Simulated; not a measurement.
# Molecular dynamics of CH$_{5}$B

Input file:

```yaml
crystal:
  periodic: [false, false, false]
  atoms:
    - { symbol: B, position_ang: [-0.356366, -0.651533, 0.456208] }
    - { symbol: H, position_ang: [0.923464, -0.00625, 0.65982] }
    - { symbol: H, position_ang: [0.912061, 0.601006, 0.045965] }
    - { symbol: C, position_ang: [-1.260455, -0.086586, -0.687828] }
    - { symbol: H, position_ang: [-2.195189, -0.666037, -0.720503] }
    - { symbol: H, position_ang: [-1.516065, 0.977596, -0.539834] }
    - { symbol: H, position_ang: [-0.769548, -0.168197, -1.674428] }
basis:
  gaussian: { orbitals: def2-SVP }
hamiltonian:
  xc: pbe0
md:
  timestep: 0.5
  n_steps: 200
  ensemble: nve
  temperature: 300.0
  initial_velocities: maxwell_boltzmann
  seed: 7121
```

Run as:

```bash
$ dft run input.yaml --threads 1 --pin off --max-ram 2048MiB --backend cpu --events-out ev --progress --plain --runs-dir out
```

It starts at the highest image of a converged band. Of that band: Neighbouring images differ by up to 3.2 eV, so the band resolves the path poorly. A vibrational analysis at the climbing image gives one clearly imaginary mode, 560i cm⁻¹: a first-order saddle point.

Output, in part (one step line in 3, the closing report, with atoms numbered from 0):

```
md step     0: t =     0.00 fs  T =   300.0 K  F+E_penalty+E_count = -1786.45961827 eV  E_kin = 0.193890 eV  conserved = -1786.26572827 eV  (22 SCF iters)
md step     3: t =     1.50 fs  T =   261.9 K  F+E_penalty+E_count = -1786.43463733 eV  E_kin = 0.169242 eV  conserved = -1786.26539541 eV  (22 SCF iters)
md step     6: t =     3.00 fs  T =   208.9 K  F+E_penalty+E_count = -1786.40016637 eV  E_kin = 0.134986 eV  conserved = -1786.26518001 eV  (22 SCF iters)
md step     9: t =     4.50 fs  T =   179.4 K  F+E_penalty+E_count = -1786.38139222 eV  E_kin = 0.115931 eV  conserved = -1786.26546084 eV  (22 SCF iters)
md step    12: t =     6.00 fs  T =   132.6 K  F+E_penalty+E_count = -1786.35099624 eV  E_kin = 0.085678 eV  conserved = -1786.26531792 eV  (23 SCF iters)
md step    15: t =     7.50 fs  T =    91.1 K  F+E_penalty+E_count = -1786.32394363 eV  E_kin = 0.058896 eV  conserved = -1786.26504721 eV  (22 SCF iters)
md step    18: t =     9.00 fs  T =   103.1 K  F+E_penalty+E_count = -1786.33181872 eV  E_kin = 0.066614 eV  conserved = -1786.26520427 eV  (21 SCF iters)
md step    21: t =    10.50 fs  T =   140.1 K  F+E_penalty+E_count = -1786.35606045 eV  E_kin = 0.090561 eV  conserved = -1786.26549983 eV  (22 SCF iters)
md step    24: t =    12.00 fs  T =   151.3 K  F+E_penalty+E_count = -1786.36311664 eV  E_kin = 0.097784 eV  conserved = -1786.26533277 eV  (20 SCF iters)
md step    27: t =    13.50 fs  T =   165.5 K  F+E_penalty+E_count = -1786.37214187 eV  E_kin = 0.106984 eV  conserved = -1786.26515808 eV  (21 SCF iters)
md step    30: t =    15.00 fs  T =   209.7 K  F+E_penalty+E_count = -1786.40100749 eV  E_kin = 0.135536 eV  conserved = -1786.26547114 eV  (20 SCF iters)
md step    33: t =    16.50 fs  T =   234.3 K  F+E_penalty+E_count = -1786.41688796 eV  E_kin = 0.151459 eV  conserved = -1786.26542885 eV  (20 SCF iters)
md step    36: t =    18.00 fs  T =   242.9 K  F+E_penalty+E_count = -1786.42212501 eV  E_kin = 0.156972 eV  conserved = -1786.26515289 eV  (21 SCF iters)
md step    39: t =    19.50 fs  T =   282.3 K  F+E_penalty+E_count = -1786.44769026 eV  E_kin = 0.182464 eV  conserved = -1786.26522578 eV  (22 SCF iters)
md step    42: t =    21.00 fs  T =   336.3 K  F+E_penalty+E_count = -1786.48289876 eV  E_kin = 0.217332 eV  conserved = -1786.26556652 eV  (23 SCF iters)
md step    45: t =    22.50 fs  T =   348.6 K  F+E_penalty+E_count = -1786.49065884 eV  E_kin = 0.225270 eV  conserved = -1786.26538912 eV  (25 SCF iters)
md step    48: t =    24.00 fs  T =   352.3 K  F+E_penalty+E_count = -1786.49280254 eV  E_kin = 0.227673 eV  conserved = -1786.26512929 eV  (22 SCF iters)
md step    51: t =    25.50 fs  T =   388.3 K  F+E_penalty+E_count = -1786.51646206 eV  E_kin = 0.250971 eV  conserved = -1786.26549061 eV  (21 SCF iters)
md step    54: t =    27.00 fs  T =   399.3 K  F+E_penalty+E_count = -1786.52349917 eV  E_kin = 0.258059 eV  conserved = -1786.26544023 eV  (22 SCF iters)
md step    57: t =    28.50 fs  T =   388.2 K  F+E_penalty+E_count = -1786.51603797 eV  E_kin = 0.250912 eV  conserved = -1786.26512601 eV  (20 SCF iters)
md step    60: t =    30.00 fs  T =   409.3 K  F+E_penalty+E_count = -1786.52974142 eV  E_kin = 0.264529 eV  conserved = -1786.26521232 eV  (21 SCF iters)
md step    63: t =    31.50 fs  T =   451.4 K  F+E_penalty+E_count = -1786.55714942 eV  E_kin = 0.291715 eV  conserved = -1786.26543454 eV  (22 SCF iters)
md step    66: t =    33.00 fs  T =   474.2 K  F+E_penalty+E_count = -1786.57187039 eV  E_kin = 0.306460 eV  conserved = -1786.26541062 eV  (22 SCF iters)
md step    69: t =    34.50 fs  T =   483.5 K  F+E_penalty+E_count = -1786.57766446 eV  E_kin = 0.312469 eV  conserved = -1786.26519502 eV  (20 SCF iters)
md step    72: t =    36.00 fs  T =   511.0 K  F+E_penalty+E_count = -1786.59566152 eV  E_kin = 0.330252 eV  conserved = -1786.26540962 eV  (21 SCF iters)
md step    75: t =    37.50 fs  T =   520.7 K  F+E_penalty+E_count = -1786.60204274 eV  E_kin = 0.336517 eV  conserved = -1786.26552551 eV  (21 SCF iters)
md step    78: t =    39.00 fs  T =   495.1 K  F+E_penalty+E_count = -1786.58514078 eV  E_kin = 0.319955 eV  conserved = -1786.26518625 eV  (21 SCF iters)
md step    81: t =    40.50 fs  T =   491.5 K  F+E_penalty+E_count = -1786.58284824 eV  E_kin = 0.317674 eV  conserved = -1786.26517453 eV  (21 SCF iters)
md step    84: t =    42.00 fs  T =   514.6 K  F+E_penalty+E_count = -1786.59798451 eV  E_kin = 0.332569 eV  conserved = -1786.26541503 eV  (21 SCF iters)
md step    87: t =    43.50 fs  T =   522.8 K  F+E_penalty+E_count = -1786.60323519 eV  E_kin = 0.337889 eV  conserved = -1786.26534604 eV  (21 SCF iters)
md step    90: t =    45.00 fs  T =   526.7 K  F+E_penalty+E_count = -1786.60561087 eV  E_kin = 0.340414 eV  conserved = -1786.26519724 eV  (21 SCF iters)
md step    93: t =    46.50 fs  T =   552.1 K  F+E_penalty+E_count = -1786.62217392 eV  E_kin = 0.356824 eV  conserved = -1786.26534944 eV  (20 SCF iters)
md step    96: t =    48.00 fs  T =   572.3 K  F+E_penalty+E_count = -1786.63540955 eV  E_kin = 0.369908 eV  conserved = -1786.26550173 eV  (21 SCF iters)
md step    99: t =    49.50 fs  T =   559.4 K  F+E_penalty+E_count = -1786.62689637 eV  E_kin = 0.361569 eV  conserved = -1786.26532786 eV  (21 SCF iters)
md step   102: t =    51.00 fs  T =   543.2 K  F+E_penalty+E_count = -1786.61623058 eV  E_kin = 0.351051 eV  conserved = -1786.26517979 eV  (21 SCF iters)
md step   105: t =    52.50 fs  T =   547.7 K  F+E_penalty+E_count = -1786.61938045 eV  E_kin = 0.353998 eV  conserved = -1786.26538284 eV  (21 SCF iters)
md step   108: t =    54.00 fs  T =   541.6 K  F+E_penalty+E_count = -1786.61539213 eV  E_kin = 0.350012 eV  conserved = -1786.26537973 eV  (21 SCF iters)
md step   111: t =    55.50 fs  T =   526.6 K  F+E_penalty+E_count = -1786.60550510 eV  E_kin = 0.340334 eV  conserved = -1786.26517070 eV  (21 SCF iters)
md step   114: t =    57.00 fs  T =   537.0 K  F+E_penalty+E_count = -1786.61238281 eV  E_kin = 0.347081 eV  conserved = -1786.26530180 eV  (21 SCF iters)
md step   117: t =    58.50 fs  T =   552.0 K  F+E_penalty+E_count = -1786.62219735 eV  E_kin = 0.356770 eV  conserved = -1786.26542712 eV  (21 SCF iters)
md step   120: t =    60.00 fs  T =   546.2 K  F+E_penalty+E_count = -1786.61838253 eV  E_kin = 0.353037 eV  conserved = -1786.26534552 eV  (21 SCF iters)
md step   123: t =    61.50 fs  T =   534.0 K  F+E_penalty+E_count = -1786.61038423 eV  E_kin = 0.345155 eV  conserved = -1786.26522966 eV  (21 SCF iters)
md step   126: t =    63.00 fs  T =   536.1 K  F+E_penalty+E_count = -1786.61179310 eV  E_kin = 0.346473 eV  conserved = -1786.26532029 eV  (21 SCF iters)
md step   129: t =    64.50 fs  T =   536.3 K  F+E_penalty+E_count = -1786.61201521 eV  E_kin = 0.346603 eV  conserved = -1786.26541199 eV  (21 SCF iters)
md step   132: t =    66.00 fs  T =   523.4 K  F+E_penalty+E_count = -1786.60345890 eV  E_kin = 0.338287 eV  conserved = -1786.26517177 eV  (21 SCF iters)
md step   135: t =    67.50 fs  T =   534.1 K  F+E_penalty+E_count = -1786.61047099 eV  E_kin = 0.345185 eV  conserved = -1786.26528580 eV  (21 SCF iters)
md step   138: t =    69.00 fs  T =   551.4 K  F+E_penalty+E_count = -1786.62179497 eV  E_kin = 0.356351 eV  conserved = -1786.26544384 eV  (21 SCF iters)
md step   141: t =    70.50 fs  T =   548.2 K  F+E_penalty+E_count = -1786.61960168 eV  E_kin = 0.354300 eV  conserved = -1786.26530143 eV  (21 SCF iters)
md step   144: t =    72.00 fs  T =   544.4 K  F+E_penalty+E_count = -1786.61715097 eV  E_kin = 0.351833 eV  conserved = -1786.26531763 eV  (21 SCF iters)
md step   147: t =    73.50 fs  T =   540.8 K  F+E_penalty+E_count = -1786.61486033 eV  E_kin = 0.349516 eV  conserved = -1786.26534474 eV  (21 SCF iters)
md step   150: t =    75.00 fs  T =   529.1 K  F+E_penalty+E_count = -1786.60735435 eV  E_kin = 0.341967 eV  conserved = -1786.26538696 eV  (22 SCF iters)
md step   153: t =    76.50 fs  T =   507.5 K  F+E_penalty+E_count = -1786.59318087 eV  E_kin = 0.327979 eV  conserved = -1786.26520179 eV  (21 SCF iters)
md step   156: t =    78.00 fs  T =   507.6 K  F+E_penalty+E_count = -1786.59327885 eV  E_kin = 0.328054 eV  conserved = -1786.26522490 eV  (20 SCF iters)
md step   159: t =    79.50 fs  T =   524.5 K  F+E_penalty+E_count = -1786.60442781 eV  E_kin = 0.338995 eV  conserved = -1786.26543307 eV  (20 SCF iters)
md step   162: t =    81.00 fs  T =   527.0 K  F+E_penalty+E_count = -1786.60584220 eV  E_kin = 0.340618 eV  conserved = -1786.26522398 eV  (20 SCF iters)
md step   165: t =    82.50 fs  T =   542.3 K  F+E_penalty+E_count = -1786.61581228 eV  E_kin = 0.350503 eV  conserved = -1786.26530954 eV  (20 SCF iters)
md step   168: t =    84.00 fs  T =   558.7 K  F+E_penalty+E_count = -1786.62650457 eV  E_kin = 0.361059 eV  conserved = -1786.26544605 eV  (21 SCF iters)
md step   171: t =    85.50 fs  T =   551.4 K  F+E_penalty+E_count = -1786.62172305 eV  E_kin = 0.356363 eV  conserved = -1786.26536003 eV  (20 SCF iters)
md step   174: t =    87.00 fs  T =   534.7 K  F+E_penalty+E_count = -1786.61087787 eV  E_kin = 0.345607 eV  conserved = -1786.26527063 eV  (21 SCF iters)
md step   177: t =    88.50 fs  T =   527.4 K  F+E_penalty+E_count = -1786.60614342 eV  E_kin = 0.340864 eV  conserved = -1786.26527960 eV  (21 SCF iters)
md step   180: t =    90.00 fs  T =   524.7 K  F+E_penalty+E_count = -1786.60453673 eV  E_kin = 0.339108 eV  conserved = -1786.26542842 eV  (21 SCF iters)
md step   183: t =    91.50 fs  T =   508.1 K  F+E_penalty+E_count = -1786.59360698 eV  E_kin = 0.328413 eV  conserved = -1786.26519424 eV  (21 SCF iters)
md step   186: t =    93.00 fs  T =   514.4 K  F+E_penalty+E_count = -1786.59769144 eV  E_kin = 0.332478 eV  conserved = -1786.26521309 eV  (20 SCF iters)
md step   189: t =    94.50 fs  T =   539.3 K  F+E_penalty+E_count = -1786.61406486 eV  E_kin = 0.348576 eV  conserved = -1786.26548912 eV  (21 SCF iters)
md step   192: t =    96.00 fs  T =   536.9 K  F+E_penalty+E_count = -1786.61232105 eV  E_kin = 0.346987 eV  conserved = -1786.26533443 eV  (21 SCF iters)
md step   195: t =    97.50 fs  T =   528.6 K  F+E_penalty+E_count = -1786.60688762 eV  E_kin = 0.341658 eV  conserved = -1786.26522997 eV  (21 SCF iters)
md step   198: t =    99.00 fs  T =   535.7 K  F+E_penalty+E_count = -1786.61158060 eV  E_kin = 0.346237 eV  conserved = -1786.26534408 eV  (21 SCF iters)
md step   200: t =   100.00 fs  T =   539.3 K  F+E_penalty+E_count = -1786.61400009 eV  E_kin = 0.348568 eV  conserved = -1786.26543198 eV  (22 SCF iters)
Total energy: -1786.61402974 eV, -65.6568545826 hartree
Atom 0 at    -0.795480    -1.043492     0.469957 Å, force    -0.228769     0.241177    -0.373150 eV/Å
Atom 1 at     3.605930     3.133132     0.345036 Å, force     0.357812    -0.046268     0.004923 eV/Å
Atom 2 at     4.370489     3.032873     0.353023 Å, force    -0.357684     0.046431    -0.004821 eV/Å
Atom 3 at    -1.380760    -0.199423    -0.702272 Å, force     0.129418    -0.297358     0.610819 eV/Å
Atom 4 at    -2.476410    -0.311384    -0.804649 Å, force     0.145670    -0.152680    -0.156269 eV/Å
Atom 5 at    -1.176063     0.851306    -0.473156 Å, force     0.068020     0.430993     0.197781 eV/Å
Atom 6 at    -0.826560    -0.419835    -1.624571 Å, force    -0.114468    -0.222294    -0.279283 eV/Å
Dipole moment:    -0.223622     0.333181    -0.449928 e Å
```

The run went to its last step. The conserved energy stayed within 0.098 meV per atom of its start (net change 0.042 meV per atom), so the integration is sound. The kinetic energy rose, since the run started high on the potential surface and went downhill. It ends in pieces (CH3B + H2), so much of that is their flight and rotation, not heat. A run of 0.1 ps of so small a system gives no equilibrium averages. The orbitals stay closed-shell, which can raise the energy where a bond breaks towards radicals; this wasn't checked here.

Between its relaxed ends the band would form H2–H3 and break B1–H2, B1–H3. These pairs go: H2–H3 0.86 → 0.77 Å, B1–H2 1.45 → 6.07 Å, B1–H3 1.83 → 6.58 Å. In the last frame they stand as after the step (other bonds may differ from the relaxed reactants and products). It ends as CH3B + H2. Pairs count as bonded within 1.25 times the sum of covalent radii (0.12 Å more for H–H).

Last frame:

```xyz
7
Properties=species:S:1:pos:R:3
B -0.795 -1.044 0.470
H 3.606 3.133 0.345
H 4.370 3.033 0.353
C -1.381 -0.199 -0.702
H -2.476 -0.311 -0.805
H -1.176 0.851 -0.473
H -0.827 -0.420 -1.625
```

Run time: 3.1 min on 1 thread of Arm Neoverse V1 (shared host), peak memory 0.092 GiB.
